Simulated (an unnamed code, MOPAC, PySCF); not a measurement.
Species: C$_{4}$H$_{9}$ (charge 0, doublet). SMILES: [CH2]C(C)C
Coordinates optimised at B3LYP-D3(BJ)/def2-TZVP (unnamed code):
```
C
H 1 1.1043
C 1 1.4876 2 107.93
H 3 1.0821 1 120.81 2 85.83
H 3 1.0821 4 117.87 1 171.90
C 1 1.5330 2 106.86 3 -120.34
H 6 1.0917 1 111.17 2 62.03
H 6 1.0918 7 108.03 1 121.95
H 6 1.0925 7 107.94 8 116.65
C 1 1.5330 2 106.86 3 120.34
H 10 1.0917 1 111.17 2 -62.03
H 10 1.0918 11 108.03 1 -121.95
H 10 1.0925 11 107.94 12 -116.65
```
Charge 0, spin multiplicity 2.

Unscaled harmonic wavenumbers (cm⁻¹) in rising order, each level at the stationary point that it reaches from this structure (no distance between atoms moves by over 0.3 Å); the order of modes can differ between levels, and a negative number is imaginary. B3LYP-D3(BJ)/def2-TZVP (PySCF, at the structure above): 126, 231, 258, 363, 376, 411, 543, 816, 908, 949, 970, 986, 1093, 1183, 1208, 1321, 1329, 1399, 1415, 1468, 1489, 1492, 1503, 1511, 2897, 3024, 3028, 3086, 3090, 3091, 3093, 3137, 3236.

PM7 (MOPAC): 72, 153, 178, 376, 393, 458, 825, 938, 941, 988, 1012, 1024, 1132, 1193, 1207, 1267, 1296, 1300, 1304, 1308, 1341, 1381, 1400, 1409, 2663, 2679, 2679, 2682, 2692, 2737, 2782, 2783, 2788. Zero-point energy 67.7 against 73.0 kcal/mol; where all levels lie over 400 cm⁻¹, the wavenumbers are on average 0.970 times those of B3LYP-D3(BJ)/def2-TZVP.

B3LYP/6-31G* (unnamed code): 122, 234, 259, 359, 372, 400, 515, 818, 913, 954, 976, 992, 1104, 1190, 1217, 1337, 1347, 1424, 1440, 1489, 1519, 1522, 1532, 1540, 2911, 3039, 3044, 3107, 3109, 3110, 3113, 3156, 3253. Zero-point energy 73.5 against 73.0 kcal/mol; where all levels lie over 400 cm⁻¹, the wavenumbers are on average 1.008 times those of B3LYP-D3(BJ)/def2-TZVP.
